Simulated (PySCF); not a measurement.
Isomers of C5H11N.

All values: CAM-B3LYP/def2-SVPD (PySCF) at PBE0-D3(BJ)/def2-SVP geometries, gas phase, one conformer each. Core orbitals are frozen in the response; Δα² is half the sum of the squared differences of the principal polarisabilities.

Problem. Rank by HOMO–LUMO gap, highest first.
A. `[CH3:1]/[CH:2]=[N:3]/[CH:4]([CH3:5])[CH3:6]` with C2–N3–C4–C5 119°
B. `[CH3:1][N:2]1[CH2:3][CH2:4][CH2:5][CH2:6]1` with C1–N2–C3–C4 -171°, N2–C3–C4–C5 25°, C3–C4–C5–C6 0°, C4–C5–C6–N2 -25°
C. `[CH2:1]=[C:2]([CH3:3])[CH2:4][NH:5][CH3:6]` with C1–C2–C4–N5 -121°, C2–C4–N5–C6 -176°
D. `[CH2:1]=[CH:2][N:3]([CH3:4])[CH2:5][CH3:6]` with C1–C2–N3–C4 -2°, C2–N3–C5–C6 84°
E. `[NH2:1][CH:2]1[CH2:3][CH2:4][CH2:5][CH2:6]1` with H–N1–C2–C3 63° and 180°, N1–C2–C3–C4 -168°, C2–C3–C4–C5 25°, C3–C4–C5–C6 0°, C4–C5–C6–C2 -25°
F. `C=NC(C)(C)C` (tert-butylazomethine)

Solution. A (9.82 eV), E (9.61 eV), F (9.47 eV), C (9.21 eV), B (8.93 eV), D (8.12 eV).

Problem. Rank by dipole moment, highest first.
A. `[CH2:1]=[CH:2][N:3]([CH3:4])[CH2:5][CH3:6]` with C1–C2–N3–C4 -2°, C2–N3–C5–C6 84°
B. 1,2,2-trimethylaziridine, `CN1CC1(C)C`
C. `[CH3:1][CH2:2][N:3]=[C:4]([CH3:5])[CH3:6]` with C1–C2–N3–C4 180°
D. tert-butylazomethine, `C=NC(C)(C)C`
E. `[CH3:1][N:2]1[CH2:3][CH2:4][CH2:5][CH2:6]1` with C1–N2–C3–C4 -171°, N2–C3–C4–C5 25°, C3–C4–C5–C6 0°, C4–C5–C6–N2 -25°
F. `[CH2:1]=[C:2]([CH3:3])[CH2:4][NH:5][CH3:6]` with C1–C2–C4–N5 -121°, C2–C4–N5–C6 -176°

Solution. C (2.10 D), A (1.78 D), D (1.53 D), B (1.27 D), F (0.71 D), E (0.50 D).

Problem. Rank by mean static polarisability, highest first.
A. tert-butylazomethine (`C=NC(C)(C)C`)
B. `[NH2:1][CH:2]1[CH2:3][CH2:4][CH2:5][CH2:6]1` with H–N1–C2–C3 63° and 180°, N1–C2–C3–C4 -168°, C2–C3–C4–C5 25°, C3–C4–C5–C6 0°, C4–C5–C6–C2 -25°
C. `[CH3:1][CH2:2][N:3]=[C:4]([CH3:5])[CH3:6]` with C1–C2–N3–C4 180°
D. `CN1CC1(C)C` (1,2,2-trimethylaziridine)
E. `[CH2:1]=[CH:2][N:3]([CH3:4])[CH2:5][CH3:6]` with C1–C2–N3–C4 -2°, C2–N3–C5–C6 84°

Solution. E (10.98 Å³), C (10.68 Å³), A (10.44 Å³), D (10.16 Å³), B (9.90 Å³).

All values together:

| SMILES | μ (D) | HOMO (eV) | LUMO (eV) | α (Å³) | Δα (Å³) | ΔSCF removal energy (eV) |
| --- | --- | --- | --- | --- | --- | --- |
| C=CN(C)CC | 1.78 | -6.83 | 1.30 | 10.98 | 4.29 | 7.52 |
| C1CCNCC1 | 1.20 | -7.61 | 1.40 | 9.86 | 1.26 | 8.43 |
| CN1CC1(C)C | 1.27 | -7.82 | 1.33 | 10.16 | 1.46 | – |
| CN1CCCC1 | 0.50 | -7.49 | 1.44 | 10.12 | 1.73 | 8.21 |
| C=NC(C)(C)C | 1.53 | -8.53 | 0.94 | 10.44 | 2.46 | – |
| C=C(C)CNC | 0.71 | -7.91 | 1.29 | 10.83 | 3.63 | 8.74 |
| CCN=C(C)C | 2.10 | -8.30 | 1.25 | 10.68 | 4.36 | – |
| NC1CCCC1 | 1.30 | -8.22 | 1.39 | 9.90 | 1.69 | 9.15 |
| C/C=N/C(C)C | 1.51 | -8.61 | 1.20 | 10.85 | 3.98 | – |
| CC/C(C)=N\C | 1.99 | -8.18 | 1.14 | 10.53 | 3.31 | 8.87 |

Conformers: `[CH2:1]=[CH:2][N:3]([CH3:4])[CH2:5][CH3:6]` with C1–C2–N3–C4 -2°, C2–N3–C5–C6 84°; `[CH2:1]1[CH2:2][CH2:3][NH:4][CH2:5][CH2:6]1` with C6–C1–C2–C3 -53°, C1–C2–C3–N4 53°, C2–C3–N4–C5 -53°, C3–N4–C5–C6 53°; `[CH3:1][N:2]1[CH2:3][CH2:4][CH2:5][CH2:6]1` with C1–N2–C3–C4 -171°, N2–C3–C4–C5 25°, C3–C4–C5–C6 0°, C4–C5–C6–N2 -25°; `[CH2:1]=[C:2]([CH3:3])[CH2:4][NH:5][CH3:6]` with C1–C2–C4–N5 -121°, C2–C4–N5–C6 -176°; `[CH3:1][CH2:2][N:3]=[C:4]([CH3:5])[CH3:6]` with C1–C2–N3–C4 180°; `[NH2:1][CH:2]1[CH2:3][CH2:4][CH2:5][CH2:6]1` with H–N1–C2–C3 63° and 180°, N1–C2–C3–C4 -168°, C2–C3–C4–C5 25°, C3–C4–C5–C6 0°, C4–C5–C6–C2 -25°; `[CH3:1]/[CH:2]=[N:3]/[CH:4]([CH3:5])[CH3:6]` with C2–N3–C4–C5 119°; `[CH3:1][CH2:2]/[C:3]([CH3:4])=[N:5]\[CH3:6]` with C1–C2–C3–C4 -92°.

A dash marks a removal energy that wasn't run or isn't settled.

Problem. By how much does the ΔSCF value exceed −ε(HOMO) over the species that have both?

Solution. By 0.69 to 0.93 eV, 0.78 eV on average, over 6 species.

Time and hardware: 10 timed runs behind this (TDDFT CAM-B3LYP/def2-SVPD; inputs of 17 atoms) needed 45 s to 2.8 min of wall time each (median 70 s), on one thread of AMD EPYC 9R45 or Arm Neoverse N1 (where recorded). Some hosts were shared, so the times are rough.
